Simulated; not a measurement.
Cubic ReO3 was calculated with PBE-D4 (plane waves, PAW).

Settings: plane-wave cutoff 520 eV, 14×14×14 k mesh, Fermi–Dirac smearing 0.05 eV, no spin polarisation, scalar-relativistic PAW data made under PBE.

Pressure at four volumes; x = ln(V/13.300 Å³). One pressure is withheld.

| V (Å³/atom) | x | P (GPa) |
|---|---|---|
| 12.502 | -0.0619 | ? |
| 12.768 | -0.0408 | 11.15 |
| 13.300 | 0.0000 | -0.01 |
| 14.098 | 0.0583 | -12.67 |

Problem. Pass a parabola P(x) through the three rows shown, estimate the bulk modulus and its pressure derivative near zero pressure, and predict the withheld pressure.

Solution. Slopes between the rows: (-0.01 − (11.15))/(0.0000 − (-0.0408)) = -273.53 and (-12.67 − (-0.01))/(0.0583 − (0.0000)) = -217.15 GPa. Their difference over the span 0.0991 is c = 56.38/0.0991 = 568.9 GPa, so P(x) = 11.15 + (-273.53)(x − (-0.0408)) + 568.9 (x − (-0.0408))(x − (0.0000)). At the middle row B = −dP/dx = −[-273.53 + 568.9 × 0.0408] = 250.3 GPa, and B′ = dB/dP = 2c/B = 4.5. At x = -0.0619 the parabola gives 17.66 GPa; the run gives 17.73 GPa. The Birch–Murnaghan fit to the energies at all volumes has B0 = 249 GPa and B′ = 4.6.

Spin–orbit coupling is not included.
